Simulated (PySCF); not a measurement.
Several species in one continuum solvent.

Computed with PySCF at wB97X-D/pcSseg-2, non-relativistic, each on one gas-phase PBE0-D3(BJ)/def2-TZVP geometry that isn't relaxed in the solvent. The solvent is an IEF-PCM continuum (van der Waals radii × 1.2). The model holds no explicit solvent molecules, cavitation or dispersion.

Question: Order them by E(solvent) − E(gas) in chloroform (ε = 4.711), most negative first (kcal/mol).
A. `C#CC#[NH+]` (protonated cyanoacetylene cation)
B. `[CH:1]#[C:2][CH2:3][NH:4][CH3:5]` with C2–C3–N4–C5 61°
C. `[C-]#[N+]C(C)C` (isopropyl isocyanide)
D. `CN(C)C#N`
E. `C1=NCCC1` (1-pyrroline)

Answer: A (-49.9), D (-6.3), C (-4.0), B (-3.7), E (-3.3).

| SMILES | charge | ΔE (kcal/mol) | polarisation term (kcal/mol) | HOMO shift (eV) | dipole gas (D) | dipole solvent (D) | atoms |
| --- | --- | --- | --- | --- | --- | --- | --- |
| C#CC#[NH+] | 1 | -49.9 | -50.2 | +3.94 | – | – | 6 |
| CN(C)C#N | 0 | -6.3 | -7.4 | 0.00 | 4.99 | 6.10 | 11 |
| [C-]#[N+]C(C)C | 0 | -4.0 | -4.6 | -0.37 | 4.06 | 4.86 | 12 |
| C#CCNC | 0 | -3.7 | -3.9 | -0.02 | 0.60 | 0.69 | 12 |
| C1=NCCC1 | 0 | -3.3 | -3.8 | -0.15 | 2.29 | 2.88 | 12 |

The ion comes first with 49.9 kcal/mol, the neutral species gain 6.3 at most. The polarisation term is half the interaction of the solute with the induced surface charges. No dipole is given for ions, as it depends on the origin.

Note: wB97X-D ran without an empirical dispersion term, which enters the total energy and its gradient alone.

Time and hardware: 10 timed runs behind this (wB97X-D/pcSseg-2 NMR shielding; inputs of 6 to 12 atoms) took 14 to 71 s of wall time each (median 38 s), on one thread of various AMD EPYC and Arm Neoverse processors. The hosts were shared with other jobs.
